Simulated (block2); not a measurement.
# A workflow on [BF2]+ (SMILES F[B+]F)

We compute a series of 13 runs (DMRG/ANO-RCC-MB) of BF2. 

Program for the calculation: block2 0.5.4.

## (1) Starting point

The species is [BF2]+ (3 atoms), meant as a singlet with charge +1. As SMILES, `F[B+]F`. The coordinates come from a GFN2-xTB relaxation.

Bond lengths: F1–B2 1.219 Å, B2–F3 1.219 Å. Angles: F1–B2–F3 179.9°.

## (2) The energy at DMRG/ANO-RCC-MB (start occupation bias 0.2) (run 2)

make_fcidump.py reads:

```python
from pyscf import ao2mo, gto, mcscf, mp, scf
from pyscf.tools import fcidump

mol = gto.M(atom="""
F      0.61863964     2.14270376     0.57765148
B      0.00139840    -0.00060471     0.00069920
F     -0.62005694    -2.14209905    -0.57835068
""", basis="ano-rcc-mb", unit="bohr", charge=1, verbose=3, max_memory=2000)
print("basis functions          = %d" % (mol.nao))
mf = scf.RHF(mol)
mf.conv_tol = 1e-10
mf.max_cycle = 200
mf.kernel()
if not mf.converged:
    mf = mf.newton().run(mf.mo_coeff, mf.mo_occ)
print(f"E(HF)                    = {mf.e_tot:.10f}")
# natural orbitals of MP2 give a compact matrix product state
occ_no, mo = mcscf.addons.make_natural_orbitals(mp.MP2(mf, frozen=3).run())
mf.mo_coeff = mo
# FCIDUMP for the DMRG program
cas = mcscf.CASCI(mf, 12, 16)
h1, ecore = cas.get_h1eff()
fcidump.from_integrals("FCIDUMP", h1, cas.get_h2eff(), 12, 16, nuc=ecore, ms=0)
```

input.conf reads:

```
sym c1
orbitals FCIDUMP
nelec 16
spin 0
irrep 1
occ 2 2 2 2 2 2 2 2 0 0 0 0
cbias 0.2
schedule
0 5 1E-08 1E-04
3 10 1E-08 1E-05
7 10 1E-09 0.0
end
maxiter 13
sweep_tol 1E-07
fiedler
mem 2g
num_thrds 1
prefix ./tmp
outputlevel 2
onepdm
```

Started as:

```console
$ python make_fcidump.py && block2main input.conf
```

The log of the run:

```text
$ python make_fcidump.py
basis functions          = 15
converged SCF energy = -223.036970234746
E(HF)                    = -223.0369702347
E(RMP2) = -223.119602907003  E_corr = -0.0826326722568099
E(SCS-RMP2) = -223.117804459274  E_corr = -0.0808342245278533

$ block2main input.conf

[... 71 lines left out ...]
 --> Site =    8-   9 .. Mmps =    5 Ndav =   5 E =   -222.2367121613 Error = 1.31e-08 FLOPS = 4.13e+07 Tdav = 0.00 T = 0.00
[... 72 lines left out ...]
 --> Site =    1-   2 .. Mmps =   10 Ndav =   2 E =   -222.7007480407 Error = 0.00e+00 FLOPS = 1.16e+08 Tdav = 0.00 T = 0.00
[... 63 lines left out ...]
 <-- Site =    5-   6 .. Mmps =   10 Ndav =   6 E =   -222.7114966082 Error = 1.21e-05 FLOPS = 3.21e+08 Tdav = 0.00 T = 0.01
[... 63 lines left out ...]
 --> Site =    9-  10 .. Mmps =    6 Ndav =   1 E =   -222.7114556448 Error = 8.33e-20 FLOPS = 1.49e+07 Tdav = 0.00 T = 0.00
[... 89 lines left out ...]
 <-- Site =    5-   6 .. Nterms =           13 Error =  0.000000000000/ 0.000000000000 FLOPS = 3.76e+07 Tmult = 0.00 T = 0.00
 <-- Site =    4-   5 .. Nterms =           15 Error =  0.000000000000/ 0.000000000000 FLOPS = 5.33e+07 Tmult = 0.00 T = 0.00
 <-- Site =    3-   4 .. Nterms =           17 Error =  0.000000000000/ 0.000000000000 FLOPS = 4.83e+07 Tmult = 0.00 T = 0.00
 <-- Site =    2-   3 .. Nterms =           19 Error =  0.000000000000/ 0.000000000000 FLOPS = 3.76e+07 Tmult = 0.00 T = 0.00
 <-- Site =    1-   2 .. Nterms =           21 Error =  0.000000000000/ 0.000000000000 FLOPS = 3.46e+07 Tmult = 0.00 T = 0.00
 <-- Site =    0-   1 .. Nterms =           23 Error =  0.000000000000/ 0.000000000000 FLOPS = 1.44e+07 Tmult = 0.00 T = 0.00
[... 7 lines left out ...]
NPDM Sorting | Nsites =    12 | Nmaxops =  2 | DotSite = 2 | SymbolFree = T | Compressed = T | LowMem = F | Mem = 1.12 KB
 Site =     0 ..  T = 0.000
 Site =     1 ..  T = 0.000
 Site =     2 ..  T = 0.000
 Site =     3 ..  T = 0.000
 Site =     4 ..  T = 0.000
 Site =     5 ..  T = 0.000
 Site =     6 ..  T = 0.000
 Site =     7 ..  T = 0.000
 Site =     8 ..  T = 0.000
 Site =     9 ..  T = 0.000
 Site =    10 ..  T = 0.000
Ttotal =      0.001

DMRG OCC =   2.000 1.999 1.912 1.985 1.977 1.977 1.989 1.026 0.063 1.026 0.037 0.011
```

Wall time 3.2 s (1 thread of Arm Neoverse V1, shared host); peak memory 0.17 GiB.

The run stopped without converging.

## (3) The energy at DMRG/ANO-RCC-MB (start occupation bias 0.2) (run 3)

prepare.py reads:

```python
from pyscf import ao2mo, gto, mcscf, mp, scf
from pyscf.tools import fcidump

geom = """
F      0.61863964     2.14270376     0.57765148
B      0.00139840    -0.00060471     0.00069920
F     -0.62005694    -2.14209905    -0.57835068
"""
mol = gto.M(
    atom=geom,
    basis="ano-rcc-mb",
    unit="bohr",
    charge=1,
    verbose=4,
    max_memory=2000,
)
print("basis functions               : %d" % (mol.nao))
mf = scf.RHF(mol)
mf.conv_tol = 1e-10
mf.max_cycle = 200
mf.kernel()
if not mf.converged:
    mf = mf.newton().run(mf.mo_coeff, mf.mo_occ)
print(f"SCF energy                    : {mf.e_tot:.10f}")
# rotate to MP2 natural orbitals
occ_no, mo = mcscf.addons.make_natural_orbitals(mp.MP2(mf, frozen=3).run())
mf.mo_coeff = mo
# FCIDUMP for the DMRG program
cas = mcscf.CASCI(mf, 12, 16)
h1, ecore = cas.get_h1eff()
fcidump.from_integrals("FCIDUMP", h1, cas.get_h2eff(), 12, 16, nuc=ecore, ms=0)
```

dmrg.conf reads:

```
sym c1
orbitals FCIDUMP
nelec 16
spin 0
irrep 1
occ 2 2 2 2 2 2 2 2 0 0 0 0
cbias 0.2
schedule
0 10 1E-08 1E-04
3 20 1E-08 1E-05
7 20 1E-09 0.0
end
maxiter 13
sweep_tol 1E-07
fiedler
mem 2g
num_thrds 1
prefix ./tmp
outputlevel 2
onepdm
```

Started as:

```console
$ python prepare.py && block2main dmrg.conf
```

The log of the run:

```text
$ python prepare.py

[INPUT] verbose = 4
[INPUT] num. atoms = 3
[INPUT] num. electrons = 22
[INPUT] charge = 1
[INPUT] spin (= nelec alpha-beta = 2S) = 0
[INPUT] symmetry False subgroup None
[INPUT] Mole.unit = bohr
[INPUT] Symbol           X                Y                Z      unit          X                Y                Z       unit  Magmom
[INPUT]  1 F      0.327369999260   1.133869999545   0.305679999070 AA    0.618639640000   2.142703760000   0.577651480000 Bohr   0.0
[INPUT]  2 B      0.000740001412  -0.000319998751   0.000370000706 AA    0.001398400000  -0.000604710000   0.000699200000 Bohr   0.0
[INPUT]  3 F     -0.328120002121  -1.133550000793  -0.306049999776 AA   -0.620056940000  -2.142099050000  -0.578350680000 Bohr   0.0

[... 130 lines left out ...]
 --> Site =    7-   8 .. Mmps =   10 Ndav =   5 E =   -222.2328982002 Error = 2.86e-07 FLOPS = 8.13e+07 Tdav = 0.00 T = 0.01
[... 72 lines left out ...]
 --> Site =    0-   1 .. Mmps =    3 Ndav =   1 E =   -223.1229152740 Error = 0.00e+00 FLOPS = 1.14e+08 Tdav = 0.00 T = 0.00
[... 63 lines left out ...]
 <-- Site =    6-   7 .. Mmps =   20 Ndav =   6 E =   -223.1338630330 Error = 1.09e-05 FLOPS = 8.46e+08 Tdav = 0.01 T = 0.02
[... 63 lines left out ...]
 --> Site =    8-   9 .. Mmps =   14 Ndav =   2 E =   -223.1338334099 Error = 2.24e-18 FLOPS = 4.57e+08 Tdav = 0.00 T = 0.01
[... 89 lines left out ...]
 <-- Site =    5-   6 .. Nterms =           13 Error =  0.000000000000/ 0.000000000000 FLOPS = 2.13e+08 Tmult = 0.00 T = 0.00
 <-- Site =    4-   5 .. Nterms =           15 Error =  0.000000000000/ 0.000000000000 FLOPS = 2.17e+08 Tmult = 0.00 T = 0.00
 <-- Site =    3-   4 .. Nterms =           17 Error =  0.000000000000/ 0.000000000000 FLOPS = 2.20e+08 Tmult = 0.00 T = 0.00
 <-- Site =    2-   3 .. Nterms =           19 Error =  0.000000000000/ 0.000000000000 FLOPS = 1.01e+08 Tmult = 0.00 T = 0.00
 <-- Site =    1-   2 .. Nterms =           21 Error =  0.000000000000/ 0.000000000000 FLOPS = 7.03e+07 Tmult = 0.00 T = 0.00
 <-- Site =    0-   1 .. Nterms =           23 Error =  0.000000000000/ 0.000000000000 FLOPS = 3.85e+07 Tmult = 0.00 T = 0.00
[... 7 lines left out ...]
NPDM Sorting | Nsites =    12 | Nmaxops =  2 | DotSite = 2 | SymbolFree = T | Compressed = T | LowMem = F | Mem = 1.12 KB
 Site =     0 ..  T = 0.000
 Site =     1 ..  T = 0.000
 Site =     2 ..  T = 0.000
 Site =     3 ..  T = 0.000
 Site =     4 ..  T = 0.000
 Site =     5 ..  T = 0.000
 Site =     6 ..  T = 0.000
 Site =     7 ..  T = 0.000
 Site =     8 ..  T = 0.000
 Site =     9 ..  T = 0.000
 Site =    10 ..  T = 0.000
Ttotal =      0.001

DMRG OCC =   1.999 1.999 1.982 1.982 1.983 1.980 1.977 1.978 0.039 0.040 0.029 0.010
```

Run time: 3.8 s. Hardware: 1 thread of Arm Neoverse V1, shared host; peak memory 0.17 GiB.

## (4) A single-point energy at DMRG/ANO-RCC-MB (start occupation bias 0.2) (run 4)

prepare.py reads:

```python
from pyscf import ao2mo, gto, mcscf, mp, scf
from pyscf.tools import fcidump

mol = gto.M(atom="""
F      0.61863964     2.14270376     0.57765148
B      0.00139840    -0.00060471     0.00069920
F     -0.62005694    -2.14209905    -0.57835068
""", basis="ano-rcc-mb", unit="bohr", charge=1, verbose=4)
print("basis functions                = %d" % (mol.nao))
mf = scf.RHF(mol)
mf.conv_tol = 1e-10
mf.max_cycle = 200
mf.kernel()
if not mf.converged:
    mf = mf.newton().run(mf.mo_coeff, mf.mo_occ)
print("reference energy               = %.10f" % (mf.e_tot))
# rotate to MP2 natural orbitals
occ_no, mo = mcscf.addons.make_natural_orbitals(mp.MP2(mf, frozen=3).run())
mf.mo_coeff = mo
# write the integrals of the correlated orbitals
cas = mcscf.CASCI(mf, 12, 16)
h1, ecore = cas.get_h1eff()
fcidump.from_integrals("FCIDUMP", h1, cas.get_h2eff(), 12, 16, nuc=ecore, ms=0)
```

dmrg.conf: that of step 3 with these lines changed.

```diff
@@ -8,5 +8,5 @@
 schedule
-0 10 1E-08 1E-04
-3 20 1E-08 1E-05
-7 20 1E-09 0.0
+0 17 1E-08 1E-04
+3 35 1E-08 1E-05
+7 35 1E-09 0.0
 end
```

Started as:

```console
$ python prepare.py && block2main dmrg.conf
```

The log of the run:

```text
$ python prepare.py

[INPUT] verbose = 4
[INPUT] num. atoms = 3
[INPUT] num. electrons = 22
[INPUT] charge = 1
[INPUT] spin (= nelec alpha-beta = 2S) = 0
[INPUT] symmetry False subgroup None
[INPUT] Mole.unit = bohr
[INPUT] Symbol           X                Y                Z      unit          X                Y                Z       unit  Magmom
[INPUT]  1 F      0.327369999260   1.133869999545   0.305679999070 AA    0.618639640000   2.142703760000   0.577651480000 Bohr   0.0
[INPUT]  2 B      0.000740001412  -0.000319998751   0.000370000706 AA    0.001398400000  -0.000604710000   0.000699200000 Bohr   0.0
[INPUT]  3 F     -0.328120002121  -1.133550000793  -0.306049999776 AA   -0.620056940000  -2.142099050000  -0.578350680000 Bohr   0.0

[... 128 lines left out ...]
 --> Site =    5-   6 .. Mmps =   17 Ndav =   7 E =   -222.2381464795 Error = 3.67e-07 FLOPS = 1.60e+08 Tdav = 0.00 T = 0.02
[... 58 lines left out ...]
 <-- Site =    6-   7 .. Mmps =   35 Ndav =   7 E =   -223.1315237461 Error = 4.97e-08 FLOPS = 1.06e+09 Tdav = 0.01 T = 0.03
[... 58 lines left out ...]
 --> Site =    3-   4 .. Mmps =   35 Ndav =   5 E =   -223.1350153117 Error = 4.25e-06 FLOPS = 1.85e+09 Tdav = 0.01 T = 0.03
[... 58 lines left out ...]
 <-- Site =    8-   9 .. Mmps =   19 Ndav =   1 E =   -223.1350222658 Error = 0.00e+00 FLOPS = 7.92e+08 Tdav = 0.00 T = 0.01
[... 75 lines left out ...]
 <-- Site =    5-   6 .. Nterms =           13 Error =  0.000000000000/ 0.000000000000 FLOPS = 7.13e+08 Tmult = 0.00 T = 0.00
 <-- Site =    4-   5 .. Nterms =           15 Error =  0.000000000000/ 0.000000000000 FLOPS = 6.85e+08 Tmult = 0.00 T = 0.00
 <-- Site =    3-   4 .. Nterms =           17 Error =  0.000000000000/ 0.000000000000 FLOPS = 7.71e+08 Tmult = 0.00 T = 0.00
 <-- Site =    2-   3 .. Nterms =           19 Error =  0.000000000000/ 0.000000000000 FLOPS = 2.84e+08 Tmult = 0.00 T = 0.00
 <-- Site =    1-   2 .. Nterms =           21 Error =  0.000000000000/ 0.000000000000 FLOPS = 2.02e+08 Tmult = 0.00 T = 0.00
 <-- Site =    0-   1 .. Nterms =           23 Error =  0.000000000000/ 0.000000000000 FLOPS = 6.04e+07 Tmult = 0.00 T = 0.00
[... 7 lines left out ...]
NPDM Sorting | Nsites =    12 | Nmaxops =  2 | DotSite = 2 | SymbolFree = T | Compressed = T | LowMem = F | Mem = 1.12 KB
 Site =     0 ..  T = 0.000
 Site =     1 ..  T = 0.000
 Site =     2 ..  T = 0.000
 Site =     3 ..  T = 0.000
 Site =     4 ..  T = 0.000
 Site =     5 ..  T = 0.000
 Site =     6 ..  T = 0.000
 Site =     7 ..  T = 0.000
 Site =     8 ..  T = 0.000
 Site =     9 ..  T = 0.000
 Site =    10 ..  T = 0.000
Ttotal =      0.001

DMRG OCC =   1.999 1.999 1.982 1.982 1.983 1.980 1.977 1.977 0.041 0.041 0.030 0.011
```

Run time: 4.3 s. Hardware: 1 thread of Arm Neoverse V1, shared host; peak memory 0.17 GiB.

Runs 5 to 13 aren't shown in full; the table further down has their settings and results.

## (5) Doublet [BF2]2+: the energy at DMRG/ANO-RCC-MB (run 14)

integrals.py reads:

```python
from pyscf import ao2mo, gto, mcscf, mp, scf
from pyscf.tools import fcidump

geom = [
    ("F", (0.327370, 1.133870, 0.305680)),
    ("B", (0.000740, -0.000320, 0.000370)),
    ("F", (-0.328120, -1.133550, -0.306050)),
]
mol = gto.M(
    atom=geom,
    basis="ano-rcc-mb",
    charge=2,
    spin=1,
    verbose=3,
)
print("basis functions          = %d" % (mol.nao))
mf = scf.ROHF(mol)
mf.conv_tol = 1e-10
mf.max_cycle = 200
mf.kernel()
if not mf.converged:
    mf = mf.newton().run(mf.mo_coeff, mf.mo_occ)
print(f"reference energy         = {mf.e_tot:.10f}")
occ_no, mo = mcscf.addons.make_natural_orbitals(mp.MP2(mf.to_uhf(), frozen=3).run())
mf.mo_coeff = mo
cas = mcscf.CASCI(mf, 12, 15)
h1, ecore = cas.get_h1eff()
fcidump.from_integrals("FCIDUMP", h1, cas.get_h2eff(), 12, 15, nuc=ecore, ms=1)
```

block.conf reads:

```
sym c1
orbitals FCIDUMP
nelec 15
spin 1
irrep 1
schedule
0 50 1E-08 1E-04
3 100 1E-08 1E-05
7 100 1E-09 0.0
end
maxiter 13
sweep_tol 1E-07
fiedler
mem 1g
num_thrds 1
prefix ./tmp
outputlevel 1
onepdm
```

Started as:

```console
$ python integrals.py && block2main block.conf
```

The log of the run:

```text
$ python integrals.py
basis functions          = 15
converged SCF energy = -221.965708933089
reference energy         = -221.9657089331
E(UMP2) = -222.07229359021  E_corr = -0.106584657121014
E(SCS-UMP2) = -222.068328874403  E_corr = -0.102619941313832

$ block2main block.conf

[... 30 lines left out ...]
integral sym error =            0
[... 42 lines left out ...]
Final canonical form =  LLLLLLLLLLLC 10
DMRG Energy = -222.108367799819575
[... 17 lines left out ...]
Expectation | Direction = backward | BRA bond dimension =  100 | KET bond dimension =  100
Time elapsed =      0.078
NPDM Sorting | Nsites =    12 | Nmaxops =  2 | DotSite = 2 | SymbolFree = T | Compressed = T | LowMem = F | Mem = 1.12 KB
Ttotal =      0.000

DMRG OCC =   1.999 1.998 1.877 1.984 1.979 1.045 1.981 1.964 0.055 0.079 0.030 0.009
```

Wall time 14 s (1 thread of Arm Neoverse V1, shared host); peak memory 0.2 GiB.

## (6) Overview of the runs

```
run                                        level  bond dims  bond dimension  start occupation bias  partner    energy (Eh)  wall time
  2  DMRG/ANO-RCC-MB (start occupation bias 0.2)    (5, 10)              10                    0.2     base  not converged      3.2 s
  3  DMRG/ANO-RCC-MB (start occupation bias 0.2)   (10, 20)              20                    0.2     base    -223.134434      3.8 s
  4  DMRG/ANO-RCC-MB (start occupation bias 0.2)   (17, 35)              35                    0.2     base    -223.135125      4.3 s
  5  DMRG/ANO-RCC-MB (start occupation bias 0.2)   (25, 50)              50                    0.2     base    -223.135211      5.3 s
  6  DMRG/ANO-RCC-MB (start occupation bias 0.2)   (37, 75)              75                    0.2     base    -223.135233      5.9 s
  7  DMRG/ANO-RCC-MB (start occupation bias 0.2)  (50, 100)             100                    0.2     base    -223.135237      7.6 s
  8                              DMRG/ANO-RCC-MB     (4, 5)               5                      –   cation  not converged       14 s
  9                              DMRG/ANO-RCC-MB    (5, 10)              10                      –   cation    -222.099586      3.3 s
 10                              DMRG/ANO-RCC-MB   (10, 20)              20                      –   cation  not converged      4.6 s
 11                              DMRG/ANO-RCC-MB   (17, 35)              35                      –   cation    -222.108047      6.4 s
 12                              DMRG/ANO-RCC-MB   (25, 50)              50                      –   cation    -222.108289      7.3 s
 13                              DMRG/ANO-RCC-MB   (37, 75)              75                      –   cation    -222.108357       12 s
 14                              DMRG/ANO-RCC-MB  (50, 100)             100                      –   cation    -222.108368       14 s
```

Convergence of the total energy of singlet [BF2]+ with the bond dimension, against the last point:

```
bond dimension  from the last (mEh)  wall time
            20               +0.803      3.8 s
            35               +0.112      4.3 s
            50               +0.025      5.3 s
            75               +0.004      5.9 s
           100               +0.000      7.6 s
```

## (7) What came out

```
                             quantity          value
doublet [BF2]2+, run 14: total energy  -222.10837 Eh
```

What this shows: For the total energy of singlet [BF2]+ to stay within 0.5 mEh of the last point, 35 is the least that serves (4.3 s against 7.6 s). For the total energy of singlet [BF2]+ to stay within 0.01 mEh of the last point, 75 is the least that serves (5.9 s against 7.6 s). In runs 3, 4, 5, 6, 7, 9, 11, 12 and more the basis is minimal, so dipoles, gaps and forces are rough. In runs 3, 4, 5, 6, 7, 9, 11, 12 and more relativity is left out where basis or elements ask for it. All runs together took 91 s, the longest 14 s. 3 of the 13 runs gave no usable result.
